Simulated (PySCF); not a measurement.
**Gas-phase acidity (ΔG): calculation against experiment**

Level of theory: PBE0-D3(BJ)/ma-def2-TZVP single points in PySCF, grid level 2; every species was optimised with PBE0-D3(BJ)/ma-def2-SVP. Thermal corrections: PBE0-D3(BJ)/ma-def2-SVP frequencies, unscaled, ideal gas at 298.15 K and 1 bar, quasi-RRHO entropy.

| molecule | computed / kJ/mol | measured / kJ/mol | difference |
| --- | --- | --- | --- |
| pyrazole, `c1cn[nH]c1` (C3H4N2) | 1463 | 1449 | 14 |
| hydrogen fluoride, `F` (HF) | 1525 | 1530 | -5 |
| ammonia, `N` (NH3) | 1668 | 1657 | 11 |

Measured values: NIST Chemistry WebBook, evaluated or the median of agreeing entries. Evaluated proton affinities, basicities and acidities carry uncertainties of about 8 kJ/mol, some more. Mean signed difference 6.6 kJ/mol, mean absolute 9.7 kJ/mol, over these rows.

Task: What do calculation and experiment give for acetylene, `C#C` (C2H2)?

Result: Computed 1549 kJ/mol, measured 1550 kJ/mol.

---

Gas-phase basicity (−ΔG): calculation against experiment

Computed at B3LYP-D3(BJ)/def2-TZVP // PBE0-D3(BJ)/def2-SVP with PySCF (density fitting, grid level 2). Thermal corrections: PBE0-D3(BJ)/def2-SVP frequencies, unscaled, ideal gas at 298.15 K and 1 bar, quasi-RRHO entropy.

| molecule | computed / kJ/mol | measured / kJ/mol | difference |
| --- | --- | --- | --- |
| acetylene, `C#C` (C2H2) | 627 | 617 | 10 |
| formaldehyde, `C=O` (CH2O) | 681 | 683 | -2 |
| `NN` (H4N2) | 838 | 822 | 16 |

Measured values: NIST Chemistry WebBook, evaluated or the median of agreeing entries. Evaluated proton affinities, basicities and acidities carry uncertainties of about 8 kJ/mol, some more. Mean signed difference 7.8 kJ/mol, mean absolute 9.4 kJ/mol, over these rows.

Q: What do calculation and experiment give for hydrogen sulfide, `S` (H2S)?

A: Computed 683 kJ/mol, measured 674 kJ/mol.

---

**Proton affinity (−ΔH): calculation against experiment**

These are calculated values, B3LYP-D3(BJ)/def2-TZVP in PySCF (grid level 2) at geometries from PBE0-D3(BJ)/def2-SVP. Thermal corrections: PBE0-D3(BJ)/def2-SVP frequencies, unscaled, ideal gas at 298.15 K and 1 bar, quasi-RRHO entropy.

```csv
molecule,computed / kJ/mol,measured / kJ/mol,difference
"acetylene, C#C (C2H2)",650,641,9
"hydrogen sulfide, S (H2S)",714,703,11
"hydrazine, NN (H4N2)",868,853,15
```

Measured values: NIST Chemistry WebBook, evaluated or the median of agreeing entries. Evaluated proton affinities, basicities and acidities carry uncertainties of about 8 kJ/mol, some more. Mean signed difference 11.6 kJ/mol, mean absolute 11.6 kJ/mol, over these rows.

Question: What do calculation and experiment give for `C=O` (CH2O)?

Answer: Computed 711 kJ/mol, measured 713 kJ/mol.

Run times: 8 timed runs behind this (inputs of 2 to 9 atoms) took 2.4 s to 18 min of wall time each (median 12 s), on one thread of various AMD EPYC and Arm Neoverse processors. The hosts were shared with other jobs.
